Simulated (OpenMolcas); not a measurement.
# Cl2 (chlorine): a chain of runs

Wanted: a single-point energy (HF/6-31G*), then the vertical excitations (CASSCF(4,4)/6-31G*), then the vertical excitations (CASPT2(4,4)/6-31G*) of Cl2 (chlorine). 

The results are computed with OpenMolcas 26.06.

## 1. The structure to begin with

Cl2 has 2 atoms, charge 0, and is taken as a singlet. SMILES: `ClCl`. The coordinates come from a GFN2-xTB relaxation.

Bond lengths: Cl1–Cl2 2.016 Å.

## 2. A single-point energy at HF/6-31G(d) (Cartesian functions) (run 1)

The input, step1.input:

```
* Cl2 Hartree-Fock
&GATEWAY
Coord
2
angstrom
Cl       0.859850      -0.286310       0.440860
Cl      -0.859850       0.286310      -0.440860
Basis=6-31G*
Group=NoSym
&SEWARD
&SCF
PrOrbitals=1 1
```

Run with:

```bash
$ export MOLCAS_MEM=1860
$ pymolcas step1.input > step1.log
```

Output:

```text
--- Start Module: gateway ---
[...]
--- Stop Module: gateway /rc=_RC_ALL_IS_WELL_ ---
--- Start Module: seward ---
[...]
      Basis functions           38
--- Stop Module: seward /rc=_RC_ALL_IS_WELL_ ---
--- Start Module: scf ---
[...]
       Convergence after   8 Iterations
[...]
::    Total SCF energy                               -918.9125466385
[...]
      Total spin, S                                     0.0000000000
[...]
      Total electronic charge=   34.000000
      Total            charge=   -0.000000
[...]
      Dipole Moment (debye):
      Origin of the operator (angstrom)=    0.0000    0.0000   -0.0000
                   X= -1.9834E-14               Y=  1.7487E-14               Z= -4.8852E-14           Total=  5.5549E-14
      Quadrupole Moment (debye*angstrom):
[...]
--- Stop Module: scf /rc=_RC_ALL_IS_WELL_ ---
[...]
```

It took 1.8 s on 1 thread of Arm Neoverse V1, shared host; peak memory 0.37 GiB.

## 3. The vertical excitations at CASSCF(4,4)/6-31G(d) (Cartesian functions, 3 states averaged) (run 2)

The input, step2.inp:

```
&GATEWAY
  COORD
  2
  angstrom
  Cl       0.859850      -0.286310       0.440860
  Cl      -0.859850       0.286310      -0.440860
  BASIS=6-31G*
  GROUP=NoSym

&SEWARD

&RASSCF
  FILEORB=$CurrDir/step1.ScfOrb
  SPIN=1
  NACTEL=4 0 0
  INACTIVE=15
  RAS2=4
  CIROOT=3 3 1
  ORBLISTING=Nothing
  ORBAPPEAR=Compact
```

Run with:

```bash
$ export MOLCAS_MEM=1860
$ pymolcas step2.inp > step2.log
```

Output:

```text
--- Start Module: gateway ---
[...]
--- Stop Module: gateway /rc=_RC_ALL_IS_WELL_ ---
[...]
      Basis functions           38
[...]
      Number of active orbitals                  4
[...]
      Spin quantum number                      0.0
[...]
      Active orbitals                            4
[...]
      Number of CSFs                            20
[...]
      Number of root(s) required                 3
[...]
      Convergence after 13 iterations
[...]
      printout of CI-coefficients larger than  0.05 for root  1
      energy=    -918.913472
      conf/sym  1111     Coeff  Weight
             1  2200   0.99711 0.99422
             6  2020  -0.05276 0.00278
            12  0220  -0.05276 0.00278
[...]
      Natural orbitals and occupation numbers for root  1
      sym 1:   1.994221   1.994221   0.011137   0.000420
      Natural orbitals and occupation numbers for root  2
      sym 1:   1.999715   1.000000   1.000000   0.000285
      Natural orbitals and occupation numbers for root  3
      sym 1:   1.000000   1.999715   1.000000   0.000285
      ************************************************************************************************************************
      *                                                    Final results                                                     *
[...]
::    RASSCF root number  1 Total energy:   -918.91347175
::    RASSCF root number  2 Total energy:   -918.75851722
::    RASSCF root number  3 Total energy:   -918.75851722
[...]
      Total electronic charge=   34.000000
      Total            charge=   -0.000000
[...]
      Dipole Moment (debye):
      Origin of the operator (angstrom)=    0.0000    0.0000   -0.0000
                   X=  2.3069E-09               Y= -7.6839E-10               Z=  1.1808E-09           Total=  2.7031E-09
      Quadrupole Moment (debye*angstrom):
[...]
```

It took 2.8 s on 1 thread of Arm Neoverse V1, shared host; peak memory 0.37 GiB.

The roots found:

```csv
excited state,energy (eV)
1,4.217
2,4.217
```

## 4. The excited states at CASPT2(4,4)/6-31G(d) (Cartesian functions, ipea shift 0.25 Eh, pt2 variant MS, 3 states averaged) (run 3)

The input, step3.input:

```
&GATEWAY
 Coord
 2
 angstrom
 Cl       0.859850      -0.286310       0.440860
 Cl      -0.859850       0.286310      -0.440860
 Basis=6-31G*
 Group=NoSym

&SEWARD

&RASSCF
 FileOrb=$CurrDir/step2.RasOrb
 Spin=1
 Nactel=4 0 0
 Inactive=15
 Ras2=4
 CIRoot=3 3 1
 OrbListing=Nothing
 OrbAppear=Compact

&CASPT2
 Multistate=all
 Imaginary=0.2

&RASSI
 NrOfJobIphs=1 all
 IphNames
 JOBMIX
 EJob
```

Run with:

```bash
$ export MOLCAS_MEM=1860
$ pymolcas step3.input > step3.log
```

Output:

```text
--- Start Module: gateway ---
[...]
--- Stop Module: gateway /rc=_RC_ALL_IS_WELL_ ---
[...]
      Basis functions           38
[...]
      Number of active orbitals                  4
[...]
      Spin quantum number                      0.0
[...]
      Active orbitals                            4
[...]
      Number of CSFs                            20
[...]
      Number of root(s) required                 3
[...]
      Convergence after  4 iterations
[...]
      printout of CI-coefficients larger than  0.05 for root  1
      energy=    -918.913472
      conf/sym  1111     Coeff  Weight
             1  2200   0.99711 0.99422
             6  2020  -0.05276 0.00278
            12  0220  -0.05276 0.00278
[...]
      Natural orbitals and occupation numbers for root  1
      sym 1:   1.994221   1.994221   0.011137   0.000420
      Natural orbitals and occupation numbers for root  2
      sym 1:   1.999715   1.000000   1.000000   0.000285
      Natural orbitals and occupation numbers for root  3
      sym 1:   1.000000   1.999715   1.000000   0.000285
      ************************************************************************************************************************
      *                                                    Final results                                                     *
[...]
::    RASSCF root number  1 Total energy:   -918.91347172
::    RASSCF root number  2 Total energy:   -918.75851726
[...]
      Total electronic charge=   34.000000
      Total            charge=   -0.000000
[...]
--- Start Module: caspt2 ---
[...]
::    MS-CASPT2 Root  3     Total energy:   -919.03766371
[...]
--- Stop Module: caspt2 /rc=_RC_ALL_IS_WELL_ ---
[...]
::    RASSI State    1     Total energy:    -919.17379539977924
::    RASSI State    2     Total energy:    -919.03766371893289
::    RASSI State    3     Total energy:    -919.03766371282359
[...]
```

Run time: 2.9 s. Hardware: 1 thread of Arm Neoverse V1, shared host; peak memory 0.37 GiB.

The roots found:

```csv
excited state,energy (eV),strength
1,3.704,0.0010
2,3.704,0.0010
```

## 5. Results

```
                                                                    quantity          value
                                              run 1, HF/6-31G*: total energy  -918.91255 Eh
                                             run 1, HF/6-31G*: dipole moment         0.00 D
                                               run 1, HF/6-31G*: HOMO energy      -12.27 eV
                                               run 1, HF/6-31G*: LUMO energy        0.68 eV
                                             run 1, HF/6-31G*: HOMO–LUMO gap       12.95 eV
                  run 2, CASSCF(4,4)/6-31G*: energy of the lowest of 3 roots  -918.91347 Eh
                   run 2, CASSCF(4,4)/6-31G*: dipole moment (CASSCF density)         0.00 D
run 2, CASSCF(4,4)/6-31G*: lowest excitation energy within this active space        4.22 eV
                  run 3, CASPT2(4,4)/6-31G*: energy of the lowest of 3 roots  -919.17380 Eh
                   run 3, CASPT2(4,4)/6-31G*: dipole moment (CASSCF density)         0.00 D
run 3, CASPT2(4,4)/6-31G*: lowest excitation energy within this active space        3.70 eV
```

The orbitals (run 2, CASSCF(4,4)/6-31G*) are averaged over several states, so each root lies above its own optimum (it can stand above Hartree-Fock), and forces and dipoles share that bias. The orbitals (run 3, CASPT2(4,4)/6-31G*) are averaged over several states, so each root lies above its own optimum (it can stand above Hartree-Fock), and forces and dipoles share that bias.
